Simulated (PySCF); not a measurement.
## Computed spin Hamiltonian

C₅H₉O (doublet state).
Z-matrix (Å and degrees, GFN2-xTB geometry), rows numbered from 1:
```
C 
C   1  1.4721
C   2  1.5324  1  112.73
C   3  1.5271  2  110.96  1    63.71
C   4  1.4995  3  113.32  2    74.17
O   5  1.1983  4  126.26  3     3.01
H   1  1.0720  2  120.70  3  -153.75
H   1  1.0734  2  120.32  3    34.93
H   2  1.1030  1  110.14  3  -120.35
H   2  1.0929  1  110.29  3   122.97
H   3  1.0911  2  109.46  1  -175.99
H   3  1.0916  2  109.50  1   -57.19
H   4  1.0940  3  111.13  2  -165.31
H   4  1.0947  3  109.96  2   -46.80
H   5  1.1102  4  112.93  3  -177.61
```

The hyperfine couplings belong to this conformer and change with its torsions.

The species is `[CH2]CCCC=O` [radical].

Method used: UKS B3LYP, pcH-1 on C H O, non-relativistic, mean-field spin-orbit, GIAO in PySCF. One conformer (not necessarily the lowest) at the GFN2-xTB geometry, without solvent, vibrations or thermal averaging. A GFN2-xTB geometry isn't a minimum of the functional, and hyperfine couplings can be far from their values at a DFT geometry. No stability test was run, so a lower SCF solution isn't excluded.

```json
{
  "g1, g2, g3": "2.00219, 2.00283, 2.00300",
  "g_iso": "2.00267",
  "Form of g": "rhombic: the two nearest values differ by 21 % of g3 − g1",
  "⟨S²⟩": "0.7536 (exact 0.7500)",
  "α and β electrons": "24, 23",
  "Total energy": "-271.12597 Eh",
  "Basis functions": "240"
}
```

Isotropic coupling and dipolar principal values T1 to T3, in MHz; ρ(0) is the spin density at the nucleus:

```tsv
atom	isotope	a_iso	T1	T2	T3	Mulliken spin population	ρ(0) (bohr⁻³)
C1	13C	91.3	-80.8	-80.1	160.9	1.07	0.0812
C2	13C	-33.2	-2.6	0.4	2.3	-0.09	-0.0295
C3	13C	20.3	-2.3	-1.6	3.9	0.01	0.0181
C4	13C	2.3	-1.9	-0.5	2.4	0.01	0.0021
C5	13C	0.2	-0.4	-0.2	0.6	0.00	0.0002
O6	17O	-0.2	-0.6	0.2	0.5	0.00	0.0003
H7	1H	-62.6	-39.1	-0.1	39.2	-0.05	-0.0140
H8	1H	-60.7	-39.1	0.0	39.1	-0.04	-0.0136
H9	1H	163.2	-6.1	-2.7	8.8	0.07	0.0365
H10	1H	40.0	-4.9	-4.5	9.5	0.01	0.0089
H11	1H	-2.6	-2.4	-1.6	4.0	0.00	-0.0006
H12	1H	-1.7	-3.0	-2.8	5.8	0.00	-0.0004
H13	1H	-1.1	-1.7	-1.2	2.9	0.00	-0.0002
H14	1H	-0.5	-6.6	-4.0	10.6	0.00	-0.0001
H15	1H	-0.1	-0.9	-0.9	1.7	0.00	0.0000
```

Largest spin populations (Mulliken): C1 (+1.07), C2 (-0.09) and H9 (+0.07). C1 is the only atom above +0.15. The positive populations add up to 1.18 and the negative ones to -0.18, together 2S = 1. The angles at C1 add up to 359.4°, so it is planar; its axial dipolar tensor and the negative couplings of its protons fit spin in a p orbital normal to that plane.

Axes: g2 points within 5° of the C1–C2 bond.

Under fast tumbling the dipolar parts average out, and these isotropic splittings remain: 2 × 1H (H9/H10, I = 1/2, 3 lines) with 3.62 mT, 2 × 1H (H7/H8, I = 1/2, 3 lines) with 2.20 mT and 2 × 1H (H11/H12, I = 1/2, 3 lines) with 0.08 mT.

Nuclei that the bonding pattern makes equivalent are averaged, as if the motion that swaps them (rotation, inversion, ring flip) were fast. The 1H value of +101.6 MHz is a mean of couplings from 40.0 to 163.2 MHz in this one geometry, not an average over conformers.

The 13C coupling of C1 (91.3 MHz) shows only in satellite lines or after enrichment, since that isotope makes up about 1.07 % of natural carbon.

Examples of negative spin density at the nucleus (bohr⁻³): C2 (-0.0295) and H7/H8 (-0.0138).

Run time: the PySCF run behind this (15 atoms in its input) needed 43 s on one thread of Arm Neoverse V1, with a peak memory of 0.95 GiB. The host was shared with other jobs.
